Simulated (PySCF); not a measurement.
Order these species by their calculated properties.

Each SMILES stands for a single optimised conformer of the isolated species, non-relativistic unless stated. Electronic properties by PySCF.

Dipoles, sizes and rotational constants follow the conformer. The torsions of the flexible species, by atom-mapped SMILES:
- `[CH3:1][O:2][C:3](=[O:4])[C:5]#[C:6][CH2:7][CH2:8][Cl:9]`: C1–O2–C3–O4 0°, C6–C7–C8–Cl9 180°
- `[CH3:1][C:2]([CH3:3])=[C:4]([CH3:5])[CH2:6][Cl:7]`: C2–C4–C6–Cl7 -86°
- `[F:1][c:2]1[s:3][cH:4][p:5][c:6]1[C:7]([F:8])([F:9])[F:10]`: P5–C6–C7–F8 -120°
- `[OH:1][OH:2]`: H–O1–O2–H 180°
- `[O:1]=[CH:2][c:3]1[n:4][n:5][cH:6][s:7]1`: O1–C2–C3–N4 180°
- `[CH2:1]=[CH:2][OH:3]`: H–O3–C2–C1 180°
- `[O:1]=[CH:2][c:3]1[cH:4][s:5][c:6]([C:7](=[O:8])[F:9])[cH:10]1`: O1–C2–C3–C4 0°, S5–C6–C7–O8 180°

Question: Rank by dipole moment, highest first (CAM-B3LYP/def2-SVPD at GFN2-xTB geometries).
A. `CC1=C[SiH2]C=C[Si@@H]1F` (C5H9FSi2)
B. `CC(C)=C(C)CCl` (C6H11Cl)
C. `CC=O` (C2H4O)
D. `C(C#CC(=O)OC)CCl` (C6H7ClO2)
E. `ClCl` (Cl2)

Answer: C (2.98 D), B (2.34 D), D (2.09 D), A (1.41 D), E (0.00 D).

Question: Rank by static isotropic polarisability, highest first (CAM-B3LYP/def2-SVPD at GFN2-xTB geometries).
A. `CC1=C[SiH2]C=C[Si@@H]1F` (C5H9FSi2)
B. `FC1=C(C(F)(F)F)P=CS1` (C4HF4PS)
C. `OO` (H2O2)
D. `COC(=O)C#CCCCl` (C6H7ClO2)

Answer: A (104.9 au), D (96.4 au), B (87.9 au), C (14.7 au).

Q: By how much do the two ends of that ranking differ?

A: By 90.2 au, between `CC1=C[SiH2]C=C[Si@@H]1F` and `OO` (H2O2).

Question: Rank by smallest rotational constant, highest first (GFN2-xTB).
A. `C=CO` (C2H4O)
B. `O=CC1=NN=CS1` (C3H2N2OS)
C. `CC(C)=C(CCl)C` (C6H11Cl)
D. `O=Cc1csc(C(=O)F)c1` (C6H3FO2S)
E. `OO` (H2O2)
F. `CC1=C[SiH2]C=C[Si@@H]1F` (C5H9FSi2)
G. `ClCl` (Cl2)

Answer: E (25.752 GHz), A (9.043 GHz), G (7.108 GHz), B (1.431 GHz), C (1.089 GHz), F (0.817 GHz), D (0.544 GHz).

Question: Rank by lowest triplet excitation (Tamm–Dancoff), highest first (TDA CAM-B3LYP/def2-SVPD at GFN2-xTB geometries).
A. `FC1=C(C(F)(F)F)P=CS1` (C4HF4PS)
B. `CC=O` (C2H4O)
C. `COC(=O)C#CCCCl` (C6H7ClO2)
D. `CC1=C[SiH2]C=C[Si@@H]1F` (C5H9FSi2)
E. `ClCl` (Cl2)
F. `CC(C)=C(CCl)C` (C6H11Cl)
G. `OO` (H2O2)

Answer: C (4.64 eV), G (4.39 eV), D (4.05 eV), F (3.86 eV), B (3.76 eV), A (2.98 eV), E (2.57 eV).

Q: By how much do the two ends of that ranking differ?

A: By 2.07 eV, between `COC(=O)C#CCCCl` and `ClCl` (Cl2).

Question: Rank by HOMO–LUMO gap, lowest first (CAM-B3LYP/def2-SVPD at GFN2-xTB geometries).
A. `CC(C)=C(C)CCl` (C6H11Cl)
B. `Fc1scpc1C(F)(F)F` (C4HF4PS)
C. `COC(=O)C#CCCCl` (C6H7ClO2)
D. `OO` (H2O2)

Answer: B (7.74 eV), A (8.82 eV), C (9.41 eV), D (10.22 eV).

Q: By how much do the two ends of that ranking differ?

A: By 2.48 eV, between `OO` (H2O2) and `Fc1scpc1C(F)(F)F`.

Question: Rank by lowest singlet excitation, lowest first (TDDFT CAM-B3LYP/def2-SVPD at GFN2-xTB geometries).
A. `CC=O` (C2H4O)
B. `CC1=C[SiH2]C=C[Si@@H]1F` (C5H9FSi2)
C. `ClCl` (Cl2)
D. `COC(=O)C#CCCCl` (C6H7ClO2)
E. `CC(C)=C(C)CCl` (C6H11Cl)

Answer: C (3.42 eV), A (4.38 eV), D (5.07 eV), B (5.55 eV), E (5.97 eV).

Q: Give the two extremes of that set as wavelengths.

A: `ClCl` (Cl2): 363 nm; `CC(C)=C(C)CCl`: 208 nm.

Wall time of the runs: TDDFT CAM-B3LYP/def2-SVPD (7 runs, 2 to 18 atoms), 1.4 s to 2 min each; TDDFT B3LYP/def2-SVPD (3 runs, 7 to 13 atoms), 3.1 to 54 s each. They ran on one thread of Arm Neoverse N1 or Arm Neoverse V1 (where recorded). This isn't a like-for-like benchmark. Some hosts were shared with other jobs.
